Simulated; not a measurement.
Molecule: borane, BH$_{3}$, net charge 0, singlet state. 
Coordinates optimised at B3LYP-D3(BJ)/def2-TZVP:
SMILES: B
```xyz
4

B      0.0000     0.0000     0.0000
H     -1.1494    -0.1057    -0.2868
H      0.4289    -0.5640     0.9553
H      0.7205     0.6696    -0.6685
```
Charge 0, spin multiplicity 1.

Basis-set convergence of Hartree-Fock and CCSD correlation energies (hartree) with the program. Correlated levels leave the core frozen unless marked. No spin-orbit coupling. No relativistic terms.

```csv
basis,functions,E(HF),"E(corr, CCSD)"
aug-cc-pVDZ,50,-26.39124,-0.11937
aug-cc-pVTZ,115,-26.40030,-0.13617
aug-cc-pVQZ,218,-26.40213,-0.14053
```

Extrapolating the two largest sets (X = 3 and 4) as X^-3: E(corr) = (64·(-0.14053) - 27·(-0.13617))/37 = -0.1437 Eh, an estimate of the basis-set limit. The largest set recovers 97.8 % of it, the smallest 83.1 %.
